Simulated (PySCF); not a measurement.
# CO2: electronic structure in real space, part 4 of 4

For CO2, the scripts below see where an electron leaves and enters, analyse its density (charges, bond critical points, surface potential), localise its valence orbitals, treat its π system by CASSCF and NEVPT2 and pull one bond apart with RHF, UHF and CASSCF.

PySCF 2.14.0; Gaussian basis, gas phase.

### Step 9. Stretching a bond (def2-svpd)

Input file input.py:

```python
import numpy as np
from pyscf import gto, scf, mcscf

mol = gto.M(atom='''
O     -1.14366     0.00005     0.00000
C      0.00000    -0.00013     0.00000
O      1.14366     0.00005     0.00000
''', basis='def2-svpd', charge=0, spin=0, verbose=4)
# stretch the bond between atoms 1 and 2, from long to short, fragments rigid
a, b, move = 0, 1, [1, 2]
xyz = mol.atom_coords(unit='Angstrom')
u = xyz[b] - xyz[a]
r0 = np.linalg.norm(u)
rows, last, dm_u = [], None, None
for r in [3.5, 2.75, 2.25, 1.94, 1.69, 1.5, 1.37, 1.25, 1.15]:
    new = xyz.copy()
    new[move] += u / r0 * (r - r0)
    m = mol.set_geom_(new, unit='Angstrom', inplace=False)
    rhf = scf.RHF(m).density_fit(auxbasis='def2-universal-jkfit').run()
    uhf = scf.UHF(m).density_fit(auxbasis='def2-universal-jkfit').newton()
    if dm_u is None:
        c = rhf.mo_coeff
        h = m.nelectron // 2 - 1
        ca, cb = c.copy(), c.copy()
        ca[:, h], cb[:, h] = (c[:, h] + c[:, h + 1]) / 2**.5, (c[:, h] - c[:, h + 1]) / 2**.5
        dm_u = np.array([x[:, :h + 1] @ x[:, :h + 1].T for x in (ca, cb)])
    uhf.kernel(dm0=dm_u)
    for _ in range(3):
        c, _, stable, _ = uhf.stability(return_status=True)
        if stable:
            break
        uhf.kernel(c, uhf.mo_occ)
    dm_u = uhf.make_rdm1()
    mc = mcscf.CASSCF(rhf, 4, 4)
    mc.natorb = True
    mc.fix_spin_(ss=0)
    guess = mcscf.addons.make_natural_orbitals(uhf)[1] if last is None else mcscf.project_init_guess(mc, last.mo_coeff, last.mol)
    mc.kernel(guess)
    last = mc
    act = slice(mc.ncore, mc.ncore + mc.ncas)
    print('r %.3f  RHF %.6f  UHF %.6f  <S^2> %.3f  CASSCF %.6f  occupations' % (r, rhf.e_tot, uhf.e_tot, uhf.spin_square()[0], mc.e_tot), mc.mo_occ[act].round(4))
    rows.append((new, rhf.e_tot, uhf.e_tot, uhf.spin_square()[0], mc.e_tot, mc.mo_occ[act], mc.mo_coeff[:, act], dm_u[0] - dm_u[1], rhf.converged and uhf.converged and mc.converged))
    np.savez('result.npz', **{k: [row[i] for row in rows] for i, k in enumerate('xyz rhf uhf s2 cas occ c spin ok'.split())})
```

Command:

```
> OMP_NUM_THREADS=1 python input.py
```

Output:

```text
[ENV] PYSCF_TMPDIR <dir>
[ENV] PYSCF_MAX_MEMORY 1650
[INPUT] verbose = 4
[INPUT] num. atoms = 3
[INPUT] num. electrons = 22
[INPUT] charge = 0
[INPUT] spin (= nelec alpha-beta = 2S) = 0
[INPUT] symmetry False subgroup None
[INPUT] Mole.unit = angstrom
[INPUT] Symbol           X                Y                Z      unit          X                Y                Z       unit  Magmom
[INPUT]  1 O     -1.143660000000   0.000050000000   0.000000000000 AA   -2.161204179620   0.000094486306   0.000000000000 Bohr   0.0
[INPUT]  2 C      0.000000000000  -0.000130000000   0.000000000000 AA    0.000000000000  -0.000245664396   0.000000000000 Bohr   0.0
[INPUT]  3 O      1.143660000000   0.000050000000   0.000000000000 AA    2.161204179620   0.000094486306   0.000000000000 Bohr   0.0

nuclear repulsion = 59.2262406384354
number of shells = 26
number of NR pGTOs = 96
number of NR cGTOs = 66
basis = def2-svpd
ecp = {}
New geometry
   1 O     -1.143660000000   0.000050000000   0.000000000000 AA   -2.161204179620   0.000094486306   0.000000000000 Bohr
   2 C      2.356339956650  -0.000500863012   0.000000000000 AA    4.452837174438  -0.000946493918   0.000000000000 Bohr
   3 O      3.499999956650  -0.000320863012   0.000000000000 AA    6.614041354058  -0.000606343216   0.000000000000 Bohr

******** <class 'pyscf.df.df_jk.DFRHF'> ********
method = DFRHF
initial guess = minao
damping factor = 0
level_shift factor = 0
DIIS = <class 'pyscf.scf.diis.CDIIS'>
diis_start_cycle = 1
diis_space = 8
diis_damp = 0
SCF conv_tol = 1e-09
SCF conv_tol_grad = None
SCF max_cycles = 50
direct_scf = False
Set gradient conv threshold to 3.16228e-05
Initial guess from minao.
******** <class 'pyscf.df.df.DF'> ********
auxbasis = def2-universal-jkfit
init E= -186.851649733056
[... the frontier-level lines of each cycle are left out ...]
cycle= 1 E= -185.815925852907  delta_E= 1.04  |g|= 1.47  |ddm|= 1.88
cycle= 2 E= -177.61244327467  delta_E=  8.2  |g|= 3.27  |ddm|= 4.02
cycle= 3 E= -186.944674209779  delta_E= -9.33  |g|= 0.672  |ddm|= 3.72
cycle= 4 E= -187.199911679288  delta_E= -0.255  |g|= 0.32  |ddm|= 0.77
cycle= 5 E= -187.240069723755  delta_E= -0.0402  |g|= 0.11  |ddm|= 0.306
cycle= 6 E= -187.247092757428  delta_E= -0.00702  |g|= 0.0197  |ddm|= 0.161
cycle= 7 E= -187.247300110174  delta_E= -0.000207  |g|= 0.0109  |ddm|= 0.0278
cycle= 8 E= -187.247333094293  delta_E= -3.3e-05  |g|= 0.00457  |ddm|= 0.011
cycle= 9 E= -187.247340109906  delta_E= -7.02e-06  |g|= 0.00113  |ddm|= 0.00684
cycle= 10 E= -187.247340534544  delta_E= -4.25e-07  |g|= 0.000161  |ddm|= 0.00151
cycle= 11 E= -187.247340545231  delta_E= -1.07e-08  |g|= 2.88e-05  |ddm|= 0.000243
cycle= 12 E= -187.247340545551  delta_E= -3.19e-10  |g|= 5.88e-06  |ddm|= 5.49e-05
Extra cycle  E= -187.247340545561  delta_E= -1e-11  |g|= 2.58e-06  |ddm|= 1.07e-05
converged SCF energy = -187.247340545561

******** <class 'pyscf.soscf.newton_ah.SecondOrderDFUHF'> ********
method = SecondOrderDFUHF
initial guess = minao
damping factor = 0
level_shift factor = 0
DIIS = <class 'pyscf.scf.diis.CDIIS'>
diis_start_cycle = 1
diis_space = 8
diis_damp = 0
SCF conv_tol = 1e-09
SCF conv_tol_grad = None
SCF max_cycles = 50
direct_scf = False
number electrons alpha = 11  beta = 11
******** <class 'pyscf.df.df_jk.DFUHF'> Newton solver flags ********
SCF tol = 1e-09
conv_tol_grad = None
max. SCF cycles = 50
direct_scf = False
max_cycle_inner = 12
max_stepsize = 0.05
ah_start_tol = 1e+09
ah_level_shift = 0
ah_conv_tol = 1e-12
ah_lindep = 1e-14
ah_start_cycle = 1
ah_max_cycle = 40
ah_grad_trust_region = 2.5
kf_interval = 4
kf_trust_region = 5
canonicalization = True
Set conv_tol_grad to 3.16228e-05
******** <class 'pyscf.df.df.DF'> ********
auxbasis = def2-universal-jkfit
Initial guess E= -186.792606141271  |g|= 0.864905
macro= 0  E= -187.222804592078  delta_E= -0.430198  |g|= 0.290563  3 KF 11 JK
macro= 1  E= -187.247338381295  delta_E= -0.0245338  |g|= 0.00332915  4 KF 14 JK
macro= 2  E= -187.247340553758  delta_E= -2.17246e-06  |g|= 0.000101196  2 KF 8 JK
macro= 3  E= -187.247340545525  delta_E= 8.23297e-09  |g|= 8.08583e-05  1 KF 6 JK
macro= 4  E= -187.247340545526  delta_E= -2.84217e-13  |g|= 6.21816e-06  1 KF 2 JK
Canonicalize SCF orbitals
macro X = 5  E=-187.247340545526  |g|= 6.21816e-06  total 12 KF 47 JK
converged SCF energy = -187.247340545526  <S^2> = 3.7960923e-10  2S+1 = 1
uhf_internal: lowest eigs of H = [-0.35400815 -0.35399414  0.00209642]
<class 'pyscf.soscf.newton_ah.SecondOrderDFUHF'> wavefunction has an internal instability

******** <class 'pyscf.soscf.newton_ah.SecondOrderDFUHF'> ********
method = SecondOrderDFUHF
initial guess = minao
damping factor = 0
level_shift factor = 0
DIIS = <class 'pyscf.scf.diis.CDIIS'>
diis_start_cycle = 1
diis_space = 8
diis_damp = 0
SCF conv_tol = 1e-09
SCF conv_tol_grad = None
SCF max_cycles = 50
direct_scf = False
number electrons alpha = 11  beta = 11
******** <class 'pyscf.df.df_jk.DFUHF'> Newton solver flags ********
SCF tol = 1e-09
conv_tol_grad = None
max. SCF cycles = 50
direct_scf = False
max_cycle_inner = 12
max_stepsize = 0.05
ah_start_tol = 1e+09
ah_level_shift = 0
ah_conv_tol = 1e-12
ah_lindep = 1e-14
ah_start_cycle = 1
ah_max_cycle = 40
ah_grad_trust_region = 2.5
kf_interval = 4
kf_trust_region = 5
...
diis_start_cycle = 1
diis_space = 8
diis_damp = 0
SCF conv_tol = 1e-09
SCF conv_tol_grad = None
SCF max_cycles = 50
direct_scf = False
number electrons alpha = 11  beta = 11
******** <class 'pyscf.df.df_jk.DFUHF'> Newton solver flags ********
SCF tol = 1e-09
conv_tol_grad = None
max. SCF cycles = 50
direct_scf = False
max_cycle_inner = 12
max_stepsize = 0.05
ah_start_tol = 1e+09
ah_level_shift = 0
ah_conv_tol = 1e-12
ah_lindep = 1e-14
ah_start_cycle = 1
ah_max_cycle = 40
ah_grad_trust_region = 2.5
kf_interval = 4
kf_trust_region = 5
canonicalization = True
Set conv_tol_grad to 3.16228e-05
******** <class 'pyscf.df.df.DF'> ********
auxbasis = def2-universal-jkfit
Initial guess E= -187.496200766049  |g|= 0.0789921
macro= 0  E= -187.49923909069  delta_E= -0.00303832  |g|= 5.49909e-05  3 KF 11 JK
macro= 1  E= -187.499239090691  delta_E= -1.98952e-13  |g|= 5.92088e-06  1 KF 2 JK
Canonicalize SCF orbitals
macro X = 2  E=-187.499239090691  |g|= 5.92088e-06  total 5 KF 16 JK
converged SCF energy = -187.499239090691  <S^2> = 7.1054274e-15  2S+1 = 1
uhf_internal: lowest eigs of H = [0.31942106 0.43254164 0.43256336]
<class 'pyscf.soscf.newton_ah.SecondOrderDFUHF'> wavefunction is stable in the internal stability analysis

******** <class 'pyscf.mcscf.df.DFCASSCF'> ********
CAS (2e+2e, 4o), ncore = 9, nvir = 53
max_cycle_macro = 50
max_cycle_micro = 4
conv_tol = 1e-07
conv_tol_grad = None
orbital rotation max_stepsize = 0.02
orbital rotation threshold for CI restart = 0.01
augmented hessian ah_max_cycle = 30
augmented hessian ah_conv_tol = 1e-12
augmented hessian ah_linear dependence = 1e-14
augmented hessian ah_level shift = 1e-08
augmented hessian ah_start_tol = 2.5
augmented hessian ah_start_cycle = 3
augmented hessian ah_grad_trust_region = 3
kf_trust_region = 3
kf_interval = 4
ci_response_space = 4
ci_grad_trust_region = 3
with_dep4 0
natorb = True
canonicalization = True
sorting_mo_energy = False
ao2mo_level = 2
internal_rotation = False
******** <class 'pyscf.fci.addons.SpinPenaltyFCISolver'> ********
max. cycles = 50
conv_tol = 1e-08
davidson only = True
linear dependence = 1e-12
level shift = 0.001
max iter space = 12
nroots = 1
pspace_size = 400
spin = None
DFCASCI/DFCASSCF: density fitting for JK matrix and 2e integral transformation
CASCI E = -187.468582580979  S^2 = 0.0000000
Set conv_tol_grad to 0.000316228
macro iter   1 ( 19 JK    4 micro), CASSCF E = -187.552123716106  dE = -8.35411351e-02  S^2 = 0.0000000
               |grad[o]|= 1.29  |grad[c]|=0.0716  |ddm|=0.0735  |maxRot[o]|=  0.1
macro iter   2 ( 15 JK    4 micro), CASSCF E = -187.552743561888  dE = -6.19845783e-04  S^2 = 0.0000000
               |grad[o]|=0.0693  |grad[c]|=0.00149  |ddm|=0.00357  |maxRot[o]|=0.0437
macro iter   3 (  9 JK    2 micro), CASSCF E = -187.552753221751  dE = -9.65986285e-06  S^2 = 0.0000000
               |grad[o]|=0.000695  |grad[c]|=0.000436  |ddm|=0.000497  |maxRot[o]|=0.0167
macro iter   4 ( 12 JK    3 micro), CASSCF E = -187.552753965073  dE = -7.43321863e-07  S^2 = 0.0000000
               |grad[o]|=0.000945  |grad[c]|=8.82e-05  |ddm|=0.000313  |maxRot[o]|=0.00571
macro iter   5 (  4 JK    1 micro), CASSCF E = -187.552753982853  dE = -1.77804793e-08  S^2 = 0.0000000
               |grad[o]|=4.8e-05  |grad[c]|=5.5e-05  |ddm|=2.38e-05  |maxRot[o]|=0.000524
1-step CASSCF converged in   5 macro ( 59 JK  14 micro) steps
CASSCF canonicalization
Natural occ [1.98343645 1.97078479 0.0291008  0.01667796]
Natural orbital (expansion on meta-Lowdin AOs) in CAS space
               #1        #2        #3        #4
0 O 1s          -0.00383   0.00000   0.00000  -0.00143
0 O 2s          -0.08390  -0.00004   0.00007  -0.36688
0 O 3s           0.07320  -0.00002   0.00005  -0.18950
0 O 4s          -0.00401   0.00000   0.00001  -0.07337
0 O 2px         -0.80553   0.00007   0.00007  -0.45719
0 O 2py         -0.00075  -0.80395  -0.38498  -0.00027
0 O 2pz          0.00139  -0.36507  -0.17481   0.00063
0 O 3px          0.03667  -0.00000  -0.00001   0.23112
0 O 3py          0.00001   0.01362   0.28715   0.00032
0 O 3pz         -0.00004   0.00618   0.13039  -0.00049
0 O 4px         -0.01165   0.00000   0.00000  -0.10610
0 O 4py          0.00003   0.02355  -0.16718  -0.00021
0 O 4pz         -0.00004   0.01069  -0.07592   0.00033
0 O 3dxy        -0.00003  -0.04813   0.01241  -0.00000
0 O 3dyz        -0.00042   0.00001  -0.00001  -0.01091
0 O 3dz^2        0.03975  -0.00001   0.00000   0.02125
0 O 3dxz         0.00008  -0.02185   0.00563   0.00000
0 O 3dx2-y2     -0.06812  -0.00000   0.00003  -0.01773
0 O 4dxy         0.00000  -0.00068  -0.04445  -0.00004
0 O 4dyz        -0.00028   0.00000  -0.00003   0.00662
0 O 4dz^2        0.01186  -0.00000  -0.00002  -0.00001
0 O 4dxz        -0.00000  -0.00031  -0.02019   0.00008
0 O 4dx2-y2     -0.02005   0.00000  -0.00003  -0.01156
1 C 1s           0.00329   0.00000  -0.00000   0.00002
1 C 2s          -0.35769   0.00014  -0.00019   0.60916
1 C 3s           0.06271  -0.00001   0.00003  -0.08667
1 C 4s          -0.01895   0.00000   0.00002  -0.03908
1 C 2px          0.42794  -0.00013   0.00012  -0.35890
1 C 2py         -0.00043  -0.37817   0.64756   0.00074
1 C 2pz          0.00066  -0.17172   0.29405  -0.00113
1 C 3px         -0.08560   0.00001   0.00001   0.13889
1 C 3py          0.00006   0.04464   0.03405  -0.00000
1 C 3pz         -0.00008   0.02027   0.01546   0.00001
1 C 3dxy         0.00007   0.05521  -0.19266  -0.00026
1 C 3dyz        -0.00082   0.00000  -0.00006   0.01247
1 C 3dz^2        0.01518   0.00000  -0.00006  -0.00857
1 C 3dxz        -0.00008   0.02507  -0.08749   0.00039
1 C 3dx2-y2     -0.02487   0.00001  -0.00005  -0.00694
1 C 4dxy        -0.00002  -0.02202  -0.06987  -0.00005
1 C 4dyz         0.00010   0.00000   0.00002  -0.00582
1 C 4dz^2       -0.00097   0.00000   0.00001   0.04089
1 C 4dxz         0.00004  -0.01000  -0.03173   0.00006
1 C 4dx2-y2      0.00149  -0.00001  -0.00001  -0.06064
2 O 1s          -0.00026   0.00000  -0.00000   0.00030
2 O 2s          -0.01101   0.00002  -0.00003  -0.01314
2 O 3s          -0.01908   0.00001  -0.00002   0.02918
2 O 4s           0.03519  -0.00001   0.00002  -0.02468
2 O 2px         -0.05865  -0.00003   0.00002   0.09155
2 O 2py          0.00010   0.17001  -0.31237  -0.00033
2 O 2pz         -0.00011   0.07720  -0.14184   0.00056
2 O 3px         -0.01205  -0.00000  -0.00000   0.04823
2 O 3py          0.00006   0.04496  -0.05603  -0.00009
2 O 3pz         -0.00007   0.02042  -0.02545   0.00012
2 O 4px         -0.03543   0.00001  -0.00002   0.04072
2 O 4py         -0.00001  -0.00578   0.05891   0.00007
2 O 4pz          0.00000  -0.00263   0.02675  -0.00010
2 O 3dxy        -0.00001  -0.01000   0.03854   0.00004
2 O 3dyz        -0.00003  -0.00000   0.00000   0.00041
2 O 3dz^2       -0.00608   0.00000  -0.00001   0.01608
2 O 3dxz         0.00001  -0.00454   0.01750  -0.00008
2 O 3dx2-y2      0.01058   0.00000  -0.00001  -0.02856
2 O 4dxy        -0.00002  -0.00775   0.01218   0.00002
2 O 4dyz        -0.00009  -0.00000  -0.00000   0.00133
2 O 4dz^2       -0.00641   0.00001  -0.00002   0.00888
2 O 4dxz         0.00001  -0.00352   0.00553  -0.00003
2 O 4dx2-y2      0.01126  -0.00000   0.00000  -0.01770
<CAS-nat-orb|mo-hf>  10     5       -0.47803242
<CAS-nat-orb|mo-hf>  10     6       -0.47288185
<CAS-nat-orb|mo-hf>  10     7       -0.62757668
<CAS-nat-orb|mo-hf>  11     9       -0.58145662
<CAS-nat-orb|mo-hf>  11     11      -0.69991815
<CAS-nat-orb|mo-hf>  12     19       0.75700084
<CAS-nat-orb|mo-hf>  13     25       0.49192276
<CAS-nat-orb|mo-hf>  13     43      -0.49244244
CASSCF energy = -187.552753982853
CASCI E = -187.552753982853  E(CI) = -7.38317682894328  S^2 = 0.0000000
r 1.150  RHF -187.499239  UHF -187.499239  <S^2> 0.000  CASSCF -187.552754  occupations [1.9834 1.9708 0.0291 0.0167]
```

Run time: 88 s. Hardware: 1 thread of Intel Xeon Platinum 8488C (Sapphire Rapids), shared host; peak memory 0.23 GiB.

### Step 10. What the saved matrices give

Energies in eV, each from its own lowest point:

| O1–C2 (Å) | RHF | UHF | CASSCF | ⟨S²⟩ (UHF) | unpaired electrons (CASSCF) |
| --- | --- | --- | --- | --- | --- |
| 3.50 | 6.86 | 4.44 | 6.58 | 1.01 | 2.00 |
| 2.25 | 6.54 | 4.83 | 6.76 | 0.99 | 0.62 |
| 1.69 | 5.04 | 5.01 | 4.70 | 0.23 | 0.07 |
| 1.50 | 3.44 | 3.44 | 2.93 | 0.00 | 0.04 |
| 1.37 | 1.93 | 1.93 | 1.54 | 0.00 | 0.03 |
| 1.25 | 0.59 | 0.59 | 0.40 | 0.00 | 0.01 |
| 1.15 | 0.00 | 0.00 | 0.00 | 0.00 | 0.01 |

### Step 11. What came out

This closing draws on all 4 parts.

| quantity | value |
| --- | --- |
| dipole moment (B3LYP/def2-tzvp) | 0.00 D |
| HOMO, LUMO (B3LYP/def2-tzvp) | -10.43, 0.45 eV |
| localised occupied orbitals above −45 eV (wB97X/aug-cc-pvdz) | 8 |
| triplet less singlet, CASSCF and NEVPT2 (def2-svpd) | +8.72 and +9.51 eV |
| weight of the leading determinant | 0.98 |

**Reading.** At B3LYP/def2-tzvp: The highest Hirshfeld charge is on C2 (+0.34 e), the lowest on O1 and O3 (−0.17 e). The geometry was not optimised at these levels.
